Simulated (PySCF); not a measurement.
H2O2, charge +1, doublet, at a GFN2-xTB geometry (a state made from the parent by changing its charge; the spin is typed, not shown lowest). Base run: BLYP/def2-SV(P) in PySCF.

Here is a job for PySCF.
```python
from pyscf import gto, scf, dft

mol = gto.Mole()
mol.atom = '''
    O     0.00029017    0.64522356   -0.01214168
    O    -0.00029017   -0.64522356    0.01214168
    H     0.94311055    0.99403527   -0.03396231
    H    -0.94311055   -0.99403527    0.03396231
'''
mol.basis = 'def2-sv(p)'
mol.charge = 1
mol.spin = 1
mol.verbose = 4
mol.build()

mf = dft.UKS(mol)
mf.xc = 'blyp'
mf.kernel()
```

Variants of this job, named by their change:

```json
[
 {"change": "base", "ΔE vs base (kcal/mol)": "0.000", "<S^2>": "0.752", "SCF cycles": "8"},
 {"change": "charge = 3; multiplicity = 2; reference = restricted open-shell", "ΔE vs base (kcal/mol)": "1322.2", "<S^2>": "0.750", "SCF cycles": "8"},
 {"change": "charge = 2; multiplicity = 3; reference = restricted open-shell", "ΔE vs base (kcal/mol)": "530.5", "<S^2>": "2.000", "SCF cycles": "8"},
 {"change": "charge = 2; multiplicity = 3", "ΔE vs base (kcal/mol)": "529.1", "<S^2>": "2.004", "SCF cycles": "8"},
 {"change": "charge = 1; multiplicity = 4", "ΔE vs base (kcal/mol)": "…", "<S^2>": "…", "SCF cycles": "9"},
 {"change": "charge = 0; multiplicity = 1", "ΔE vs base (kcal/mol)": "-211.0", "<S^2>": "0.000", "SCF cycles": "8"},
 {"change": "charge = 2; multiplicity = 1", "ΔE vs base (kcal/mol)": "…", "<S^2>": "0.000", "SCF cycles": "7"},
 {"change": "reference = restricted open-shell", "ΔE vs base (kcal/mol)": "…", "<S^2>": "0.750", "SCF cycles": "7"},
 {"change": "charge = 1; multiplicity = 6", "ΔE vs base (kcal/mol)": "486.0", "<S^2>": "8.754", "SCF cycles": "9"},
 {"change": "charge = 1; multiplicity = 4; reference = restricted open-shell", "ΔE vs base (kcal/mol)": "198.9", "<S^2>": "3.750", "SCF cycles": "10"},
 {"change": "charge = 3; multiplicity = 2", "ΔE vs base (kcal/mol)": "1321.5", "<S^2>": "0.752", "SCF cycles": "8"}
]
```

Problem. Some entries are withheld; supply them.

Solution. 
- charge = 1; multiplicity = 4, ΔE vs base (kcal/mol): 197.2
- charge = 1; multiplicity = 4, <S^2>: 3.754
- charge = 2; multiplicity = 1, ΔE vs base (kcal/mol): 511.0
- reference = restricted open-shell, ΔE vs base (kcal/mol): 0.67

Open shells are given as the SCF converged; they aren't shown to be the lowest states, and a large step between rows can be another state.

All states are at the same geometry, so the differences are vertical. Another spin state of an ion may lie lower. Anions depend strongly on diffuse functions, and one that lies above the neutral species isn't bound at this level. A row whose <S^2> is well above S(S+1) is a mixture of spin states.
